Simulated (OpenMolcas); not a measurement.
# C4H10S (SMILES CCCSC), step by step

Aim: a single-point energy (HF/ANO-R1), then the vertical excitations (CASSCF(6,6)/ANO-R1), then the excited states (CASPT2(6,6)/ANO-R1) of C4H10S. 

The results are computed with OpenMolcas 26.06.

**1. The system as given**

C4H10S: 15 atoms, total charge 0, spin state singlet. As SMILES, `CCCSC`. Geometry: relaxed at GFN2-xTB. This is one conformer, not always the lowest.

Bond lengths: C1–C2 1.523 Å, C2–C3 1.522 Å, C3–S4 1.824 Å, S4–C5 1.816 Å, C1–H6 1.088 Å, C1–H7 1.087 Å, C1–H8 1.088 Å, C2–H9 1.094 Å, C2–H10 1.092 Å, C3–H11 1.091 Å, C3–H12 1.090 Å, C5–H13 1.087 Å, C5–H14 1.085 Å, C5–H15 1.086 Å. Some angles: C1–C2–C3 111.9°, C2–C3–S4 113.7°, C3–S4–C5 100.2°, C1–C2–H9 109.8°, C1–C2–H10 109.7°, C3–C2–H9 108.1°, C3–C2–H10 109.6°, C2–C1–H6 110.4°, C2–C1–H7 110.6°, C2–C1–H8 110.1°.

**2. A single-point energy at HF/ANO-R1 (sfX2C, RICD fitting) (run 1)**

Contents of step1.inp:

```
&GATEWAY
  COORD
  15
  angstrom
  C       -0.733620      -0.134390       1.822410
  C        0.507320       0.185700       1.000120
  C        0.746080      -0.845990      -0.092750
  S       -0.586400      -0.917460      -1.336550
  C       -0.298500       0.648790      -2.208340
  H       -0.612350      -1.084310       2.338410
  H       -0.913210       0.642170       2.561840
  H       -1.603970      -0.206750       1.173960
  H        1.387760       0.204510       1.648530
  H        0.408240       1.177530       0.553400
  H        1.677390      -0.652720      -0.627090
  H        0.780700      -1.849870       0.329730
  H        0.739210       0.699090      -2.526340
  H       -0.953250       0.645840      -3.073130
  H       -0.545390       1.487880      -1.564190
  BASIS=ANO-R1
  GROUP=NoSym
  RICD

&SEWARD

&SCF
  PRORBITALS=1 1
```

The run is started by

```sh
export MOLCAS_MEM=1860
pymolcas step1.inp > step1.log
```

Standard output:

```text
--- Start Module: gateway ---
[...]
--- Stop Module: gateway /rc=_RC_ALL_IS_WELL_ ---
--- Start Module: seward ---
[...]
      Basis functions          124
--- Stop Module: seward /rc=_RC_ALL_IS_WELL_ ---
[...]
--- Start Module: scf ---
[...]
       Convergence after  11 Iterations
[...]
::    Total SCF energy                               -556.0254512851
[...]
      Total spin, S                                     0.0000000000
[...]
      Total electronic charge=   50.000000
      Total            charge=   -0.000000
[...]
      Dipole Moment (debye):
      Origin of the operator (angstrom)=   -0.1746   -0.3333   -0.3959
                   X=  1.1036E+00               Y=  1.2121E+00               Z=  3.3909E-01           Total=  1.6739E+00
      Quadrupole Moment (debye*angstrom):
[...]
--- Stop Module: scf /rc=_RC_ALL_IS_WELL_ ---
[...]
```

Wall time 11 s (1 thread of Arm Neoverse V1, shared host); peak memory 0.085 GiB.

**3. The vertical excitations at CASSCF(6,6)/ANO-R1 (sfX2C, RICD fitting, 3 states averaged) (run 2)**

Contents of step2.inp:

```
* C4H10S CASSCF

&GATEWAY
 Coord
 15
 angstrom
 C       -0.733620      -0.134390       1.822410
 C        0.507320       0.185700       1.000120
 C        0.746080      -0.845990      -0.092750
 S       -0.586400      -0.917460      -1.336550
 C       -0.298500       0.648790      -2.208340
 H       -0.612350      -1.084310       2.338410
 H       -0.913210       0.642170       2.561840
 H       -1.603970      -0.206750       1.173960
 H        1.387760       0.204510       1.648530
 H        0.408240       1.177530       0.553400
 H        1.677390      -0.652720      -0.627090
 H        0.780700      -1.849870       0.329730
 H        0.739210       0.699090      -2.526340
 H       -0.953250       0.645840      -3.073130
 H       -0.545390       1.487880      -1.564190
 Basis=ANO-R1
 Group=NoSym
 RICD

&SEWARD

&RASSCF
 FileOrb=$CurrDir/step1.ScfOrb
 Spin=1
 Nactel=6 0 0
 Inactive=22
 Ras2=6
 CIRoot=3 3 1
 OrbListing=Nothing
 OrbAppear=Compact
```

The run is started by

```sh
export MOLCAS_MEM=1860
pymolcas step2.inp > step2.log
```

Standard output:

```text
--- Start Module: gateway ---
[...]
--- Stop Module: gateway /rc=_RC_ALL_IS_WELL_ ---
--- Start Module: seward ---
[...]
      Basis functions          124
--- Stop Module: seward /rc=_RC_ALL_IS_WELL_ ---
[...]
--- Start Module: rasscf ---
[...]
      Number of active orbitals                  6
[...]
      Spin quantum number                      0.0
[...]
      Active orbitals                            6
[...]
      Number of CSFs                           175
[...]
      Number of root(s) required                 3
[...]
      Convergence after 62 iterations
[...]
      printout of CI-coefficients larger than  0.05 for root  1
      energy=    -556.041407
      conf/sym  111111     Coeff  Weight
             1  222000  -0.98895 0.97802
            16  220002   0.09059 0.00821
            31  202020   0.06542 0.00428
            43  022020   0.05287 0.00279
[...]
      Natural orbitals and occupation numbers for root  1
      sym 1:   1.992063   1.986153   1.982693   0.001060   0.016182   0.021850
      Natural orbitals and occupation numbers for root  2
      sym 1:   1.997873   1.977412   0.999982   0.001166   1.000683   0.022884
      Natural orbitals and occupation numbers for root  3
      sym 1:   1.989807   1.977734   1.010612   0.989462   0.015038   0.017346
      ************************************************************************************************************************
      *                                                    Final results                                                     *
[...]
::    RASSCF root number  1 Total energy:   -556.04140689
::    RASSCF root number  2 Total energy:   -555.81577602
::    RASSCF root number  3 Total energy:   -555.79714220
[...]
      Total electronic charge=   50.000000
      Total            charge=   -0.000000
[...]
      Dipole Moment (debye):
      Origin of the operator (angstrom)=   -0.1746   -0.3333   -0.3959
                   X=  2.5430E+00               Y=  3.4339E+00               Z=  1.8965E+00           Total=  4.6750E+00
      Quadrupole Moment (debye*angstrom):
[...]
--- Stop Module: rasscf /rc=_RC_ALL_IS_WELL_ ---
[...]
```

Run time: 44 s. Hardware: 1 thread of Arm Neoverse V1, shared host; peak memory 0.085 GiB.

The roots found:

| excited state | energy (eV) |
| --- | --- |
| 1 | 6.140 |
| 2 | 6.647 |

**4. The vertical excitations at CASPT2(6,6)/ANO-R1 (sfX2C, RICD fitting, ipea shift 0.25 Eh, pt2 variant MS, 3 states averaged) (run 3)**

Contents of step3.inp:

```
&GATEWAY
  COORD
  15
  angstrom
  C       -0.733620      -0.134390       1.822410
  C        0.507320       0.185700       1.000120
  C        0.746080      -0.845990      -0.092750
  S       -0.586400      -0.917460      -1.336550
  C       -0.298500       0.648790      -2.208340
  H       -0.612350      -1.084310       2.338410
  H       -0.913210       0.642170       2.561840
  H       -1.603970      -0.206750       1.173960
  H        1.387760       0.204510       1.648530
  H        0.408240       1.177530       0.553400
  H        1.677390      -0.652720      -0.627090
  H        0.780700      -1.849870       0.329730
  H        0.739210       0.699090      -2.526340
  H       -0.953250       0.645840      -3.073130
  H       -0.545390       1.487880      -1.564190
  BASIS=ANO-R1
  GROUP=NoSym
  RICD

&SEWARD

&RASSCF
  FILEORB=$CurrDir/step2.RasOrb
  SPIN=1
  NACTEL=6 0 0
  INACTIVE=22
  RAS2=6
  CIROOT=3 3 1
  ORBLISTING=Nothing
  ORBAPPEAR=Compact

&CASPT2
  MULTISTATE=all
  IMAGINARY=0.2

&RASSI
  NROFJOBIPHS=1 all
  IPHNAMES
  JOBMIX
  EJOB
```

The run is started by

```sh
export MOLCAS_MEM=1860
pymolcas step3.inp > step3.log
```

Standard output (excerpt; [...] marks lines left out):

```text
--- Start Module: gateway ---
[...]
      Basis functions          124
[...]
      Number of active orbitals                  6
[...]
      Spin quantum number                      0.0
[...]
      Active orbitals                            6
[...]
      Number of CSFs                           175
[...]
      Number of root(s) required                 3
[...]
      Convergence after  4 iterations
[...]
      printout of CI-coefficients larger than  0.05 for root  1
      energy=    -556.041407
      conf/sym  111111     Coeff  Weight
             1  222000  -0.98895 0.97801
            16  220002   0.09059 0.00821
            31  202020   0.06542 0.00428
            43  022020   0.05287 0.00280
[...]
      Natural orbitals and occupation numbers for root  1
      sym 1:   1.992061   1.986154   1.982691   0.001060   0.016183   0.021850
      Natural orbitals and occupation numbers for root  2
      sym 1:   1.997873   1.977412   0.999984   0.001165   1.000682   0.022884
      Natural orbitals and occupation numbers for root  3
      sym 1:   1.989807   1.977734   1.010608   0.989466   0.015040   0.017345
      ************************************************************************************************************************
      *                                                    Final results                                                     *
[...]
::    RASSCF root number  1 Total energy:   -556.04140683
::    RASSCF root number  2 Total energy:   -555.81577598
[...]
      Dipole Moment (debye):
      Origin of the operator (angstrom)=   -0.1746   -0.3333   -0.3959
                   X=  2.5430E+00               Y=  3.4339E+00               Z=  1.8962E+00           Total=  4.6749E+00
      Quadrupole Moment (debye*angstrom):
[...]
::    MS-CASPT2 Root  3     Total energy:   -556.51917243
[...]
::    RASSI State    1     Total energy:    -556.75879007839649
::    RASSI State    2     Total energy:    -556.54043134944209
::    RASSI State    3     Total energy:    -556.51917242620539
[...]
  SPIN-FREE ENERGIES:
  (Shifted by EMIN (a.u.) =       -556.7587900784)
 SF State       Relative EMIN(au)   Rel lowest level(eV)    D:o, cm**(-1)
     1             0.0000000000        0.0000000000              0.0000
     2             0.2183587290        5.9418437138          47924.2015
     3             0.2396176522        6.5203284851          52589.9959
[...]
--- Stop Module: rassi /rc=_RC_ALL_IS_WELL_ ---
[...]
```

It took 27 s on 1 thread of Arm Neoverse V1, shared host; peak memory 0.14 GiB.

The roots found:

| excited state | energy (eV) | strength |
| --- | --- | --- |
| 1 | 5.942 | 0.0010 |
| 2 | 6.520 | 0.0622 |

**5. Outcome**

| quantity | value |
| --- | --- |
| run 1, HF/ANO-R1: total energy | -556.02545 Eh |
| run 1, HF/ANO-R1: dipole moment | 1.67 D |
| run 1, HF/ANO-R1: HOMO energy | -8.88 eV |
| run 1, HF/ANO-R1: LUMO energy | 3.32 eV |
| run 1, HF/ANO-R1: HOMO–LUMO gap | 12.20 eV |
| run 2, CASSCF(6,6)/ANO-R1: energy of the lowest of 3 roots | -556.04141 Eh |
| run 2, CASSCF(6,6)/ANO-R1: dipole moment (CASSCF density) | 1.86 D |
| run 2, CASSCF(6,6)/ANO-R1: lowest excitation energy within this active space | 6.14 eV |
| run 3, CASPT2(6,6)/ANO-R1: energy of the lowest of 3 roots | -556.75879 Eh |
| run 3, CASPT2(6,6)/ANO-R1: dipole moment (CASSCF density) | 1.86 D |
| run 3, CASPT2(6,6)/ANO-R1: lowest excitation energy within this active space | 5.94 eV |

What this shows: Mulliken charges (run 1, HF/ANO-R1) run from -0.13 on C5 to +0.06 on H14; they depend strongly on the basis. The orbitals (run 2, CASSCF(6,6)/ANO-R1) are averaged over several states, so each root lies above its own optimum (it can stand above Hartree-Fock), and forces and dipoles share that bias. The basis has no diffuse functions, so Rydberg states are missing or pushed up, and the true lowest state may lie lower. The orbitals (run 3, CASPT2(6,6)/ANO-R1) are averaged over several states, so each root lies above its own optimum (it can stand above Hartree-Fock), and forces and dipoles share that bias. The brightest of the 2 transitions from the ground state lies at 6.52 eV (190 nm, f = 0.062); the lowest, at 5.94 eV, has f = 0.001.
